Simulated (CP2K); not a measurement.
# PM6 run of C4H5F (SMILES C=C=CCF)

Aim: the vertical singlet–triplet gap of C4H5F at PM6, from 2 runs. 

The calculation is run with CP2K 2026.2.

2 further runs of the same task are left out: 2 set aside as unsound or not needed.

### Step 1. The system as given

C4H5F: 10 atoms, total charge 0, spin state singlet. As SMILES, `C=C=CCF`. The shape is that of a PBE0-D4/def2-TZVP optimisation. This is one conformer, not always the lowest.

Bond lengths: C1–C2 1.299 Å, C2–C3 1.302 Å, C3–C4 1.492 Å, C4–F5 1.387 Å, C1–H6 1.085 Å, C1–H7 1.085 Å, C3–H8 1.087 Å, C4–H9 1.095 Å, C4–H10 1.092 Å. Some angles: C1–C2–C3 179.2°, C2–C3–C4 123.0°, C3–C4–F5 110.2°, C2–C1–H6 121.0°, C2–C1–H7 121.2°, C2–C3–H8 119.8°, C4–C3–H8 117.2°, C3–C4–H9 110.9°, C3–C4–H10 111.0°, F5–C4–H9 106.9°.

### Step 2. A single-point energy at PM6

Input file molecule.inp:

```
&GLOBAL
    PROJECT_NAME molecule
    RUN_TYPE ENERGY
    PRINT_LEVEL MEDIUM
&END GLOBAL

&FORCE_EVAL
    METHOD QS
    &DFT
        &QS
            METHOD PM6
            EPS_DEFAULT 1.0E-10
            &SE
                &COULOMB
                    CUTOFF [angstrom] 50
                    RC_RANGE [angstrom] 0
                &END COULOMB
                &EXCHANGE
                    CUTOFF [angstrom] 50
                    RC_RANGE [angstrom] 0
                &END EXCHANGE
            &END SE
        &END QS
        # cluster boundary conditions
        &POISSON
            PERIODIC NONE
            POISSON_SOLVER ANALYTIC
        &END POISSON
        &SCF
            SCF_GUESS ATOMIC
            EPS_SCF 1.0E-06
            MAX_SCF 100
            ADDED_MOS 2
            &DIAGONALIZATION
                ALGORITHM STANDARD
            &END DIAGONALIZATION
            &MIXING
                METHOD DIRECT_P_MIXING
                ALPHA 0.4
            &END MIXING
        &END SCF
        # extra output
        &PRINT
            &MOMENTS
                PERIODIC F
                REFERENCE COM
                MAX_MOMENT 1
            &END MOMENTS
            &MO ON
                ENERGIES T
                OCCUPATION_NUMBERS T
                NDIGITS 6
                &EACH
                    QS_SCF 0
                &END EACH
                ADD_LAST NUMERIC
            &END MO
            &HIRSHFELD OFF
            &END HIRSHFELD
        &END PRINT
    &END DFT
    # structure
    &SUBSYS
        &CELL
            ABC 10.2 11.9 12.5
            PERIODIC NONE
        &END CELL
        &COORD
            C      0.198200     1.242700     1.677000
            C     -0.113600     0.304900     0.834600
            C     -0.427100    -0.623200    -0.022400
            C      0.077300    -0.635800    -1.426200
            F      0.795900    -1.797000    -1.666300
            H      1.062700     1.147400     2.325700
            H     -0.397600     2.145700     1.759600
            H     -1.091000    -1.431500     0.274800
            H     -0.753400    -0.621800    -2.139300
            H      0.731800     0.217700    -1.614600
        &END COORD
        &TOPOLOGY
            &CENTER_COORDINATES
            &END CENTER_COORDINATES
        &END TOPOLOGY
    &END SUBSYS
&END FORCE_EVAL
```

Launch:

```
OMP_NUM_THREADS=1 cp2k.psmp -i molecule.inp -o molecule.out
```

What it wrote:

```text
CP2K| version string:                                       CP2K version 2026.2
[...]
 GLOBAL| Method name                                                        CP2K
[...]
 GLOBAL| Run type                                                         ENERGY
[...]
                             - Atoms:                                         10
[...]
                             - Spherical basis functions:                     25
[...]
 Number of electrons:                                                         28
[...]
     1 P_Mix/Diag. 0.40E+00    0.0     0.63946063       -30.6724250056 -3.07E+01
[...]
    20 DIIS/Diag.  0.24E-06    0.0     0.00000084       -37.7609052881 -7.92E-12
  *** SCF run converged in    20 steps ***
  Core-core repulsion energy [eV]:                           1947.33084111839821
  Core Hamiltonian energy [eV]:                             -1676.23636787004875
  Two-electron integral energy [eV]:                        -2597.24192363038537
  Electronic energy [eV]:                                   -2974.85732968524144
  Total energy [eV]:                                        -1027.52648856684300
  Atomic reference energy [eV]:                              1026.95658850989616
  Heat of formation [kcal/mol]:                               -13.14220856387812
[...]
 SE_DIPOLE| Moment [Debye]          0.85170661      -1.59047536      -0.44711693
 SE_DIPOLE| Derivative [a.u.]       0.00000000       0.00000000       0.00000000
 ENERGY| Total FORCE_EVAL ( QS ) energy [hartree]            -37.760905288147313
[...]
```

It took 0.92 s on 1 thread of Intel Xeon Platinum 8488C (Sapphire Rapids), shared host; peak memory 0.18 GiB.

### Step 3. The triplet at the same level

Input file mol.inp:

```
&force_eval
  method QUICKSTEP
  &dft
    multiplicity 3
    lsd T
    ! Quickstep
    &qs
      method PM6
      eps_default 1.0E-10
      &se
        &coulomb
          cutoff [angstrom] 50
          rc_range [angstrom] 0
        &end
        &exchange
          cutoff [angstrom] 50
          rc_range [angstrom] 0
        &end
      &end
    &end
    &poisson
      periodic NONE
      poisson_solver ANALYTIC
    &end
    &scf
      scf_guess ATOMIC
      eps_scf 1.0E-06
      max_scf 150
      added_mos 2
      &diagonalization
        algorithm STANDARD
      &end
      &mixing
        method DIRECT_P_MIXING
        alpha 0.4
      &end
    &end
    ! extra output
    &print
      &moments
        periodic F
        reference COM
        max_moment 1
      &end
      &mo ON
        energies T
        occupation_numbers T
        ndigits 6
        &each
          qs_scf 0
        &end
        add_last NUMERIC
      &end
      &hirshfeld OFF
      &end
    &end
  &end
  ! structure
  &subsys
    &cell
      abc 10.2 11.9 12.5
      periodic NONE
    &end
    &coord
      C      0.198200     1.242700     1.677000
      C     -0.113600     0.304900     0.834600
      C     -0.427100    -0.623200    -0.022400
      C      0.077300    -0.635800    -1.426200
      F      0.795900    -1.797000    -1.666300
      H      1.062700     1.147400     2.325700
      H     -0.397600     2.145700     1.759600
      H     -1.091000    -1.431500     0.274800
      H     -0.753400    -0.621800    -2.139300
      H      0.731800     0.217700    -1.614600
    &end
    &topology
      &center_coordinates
      &end
    &end
  &end
&end
&global
  project mol
  run_type ENERGY
  print_level MEDIUM
&end
```

Launch:

```
OMP_NUM_THREADS=1 cp2k.psmp mol.inp > mol.out
```

What it wrote:

```text
CP2K| version string:                                       CP2K version 2026.2
[...]
 GLOBAL| Method name                                                        CP2K
[...]
 GLOBAL| Run type                                                         ENERGY
[...]
                             - Atoms:                                         10
[...]
                             - Spherical basis functions:                     25
[...]
 Number of electrons:                                                         15
[...]
     1 P_Mix/Diag. 0.40E+00    0.0     0.33898069       -30.6724250056 -3.07E+01
[...]
    29 DIIS/Diag.  0.18E-06    0.0     0.00000079       -37.6684878770 -6.93E-12
  *** SCF run converged in    29 steps ***
  Core-core repulsion energy [eV]:                           1947.33084111839821
  Core Hamiltonian energy [eV]:                             -1671.74413108893714
  Two-electron integral energy [eV]:                        -2601.19678589410751
  Electronic energy [eV]:                                   -2972.34252403599112
  Total energy [eV]:                                        -1025.01168291759268
  Atomic reference energy [eV]:                              1026.95658850989616
  Heat of formation [kcal/mol]:                                44.85059199334712
[...]
 SE_DIPOLE| Moment [Debye]          0.87580322      -1.24695415      -0.04534962
 SE_DIPOLE| Derivative [a.u.]       0.00000000       0.00000000       0.00000000
 ENERGY| Total FORCE_EVAL ( QS ) energy [hartree]            -37.668487877018684
[...]
```

It took 0.98 s on 1 thread of Intel Xeon Platinum 8488C (Sapphire Rapids), shared host; peak memory 0.18 GiB.

### Step 4. Results

Level: PM6.

| quantity | value |
| --- | --- |
| singlet: total energy | -37.76091 Eh |
| singlet: dipole moment | 1.86 D |
| singlet: HOMO energy | -10.39 eV |
| singlet: LUMO energy | 0.71 eV |
| singlet: HOMO–LUMO gap | 11.10 eV |
| singlet: heat of formation | -13.1 kcal/mol |
| triplet: total energy | -37.66849 Eh |
| triplet: dipole moment | 1.52 D |
| triplet: HOMO energy (highest over α and β) | -7.96 eV |
| triplet: LUMO energy (lowest over α and β) | -1.75 eV |
| triplet: heat of formation | 44.9 kcal/mol |
| vertical energy of the triplet above the singlet | 2.515 eV |

At this shape the triplet lies 2.51 eV (58 kcal/mol) above the singlet.
